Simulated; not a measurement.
**Loss of CH4: C4H8 → C3H4 + CH4**

Species: C4H8 (trans-2-butene) `C/C=C/C`, singlet; C3H4 (propyne) `C#CC`, singlet; CH4 (methane) `C`, singlet. 

Shapes, held fixed at every level: PBE0-D4/def2-TZVP. Programs: an electronic-structure code. The zero-point and thermal change to 298 K, harmonic and unscaled (PBE0-D4/def2-TZVP), is -13.6 kJ/mol.

**Question.** Estimate the reaction enthalpy at 298 K.

**Answer.** From tabulated heats of formation (Active Thermochemical Tables), ΔH(298 K) = +122.5 kJ/mol. Nearest: CCSD/def2-TZVPP (-0.1); farthest: HF/def2-TZVPP (-16.0). 6 of 8 levels lie within 10 kJ/mol. The CBS estimate extrapolates MP2 from def2-TZVPP and def2-QZVPP and adds CCSD(T) − MP2 in the triple-zeta set, cores frozen.

| level | kind | ΔH (kJ/mol) | computed − measured |
| --- | --- | --- | --- |
| HF/def2-SVP | Hartree–Fock | +119.2 | -3.3 |
| HF/def2-TZVPP | Hartree–Fock | +106.5 | -16.0 |
| B3LYP-D4/def2-TZVPP | global hybrid | +123.3 | +0.9 |
| MP2/def2-TZVPP | perturbation theory | +118.6 | -3.9 |
| CCSD(T)/def2-SVP | coupled cluster or CI | +132.8 | +10.3 |
| CCSD/def2-SVP | coupled cluster or CI | +132.2 | +9.8 |
| CCSD/def2-TZVPP | coupled cluster or CI | +122.4 | -0.1 |
| CCSD(T)/CBS estimate | coupled cluster or CI | +123.2 | +0.7 |

Run times: 12 of the runs behind this (inputs of 5 to 12 atoms) took 0.2 to 91 s of wall time each (median 2.1 s), on 2 to 4 threads of Arm Neoverse V1 (where recorded). Some hosts were shared, so the times are rough. The program was a development build.
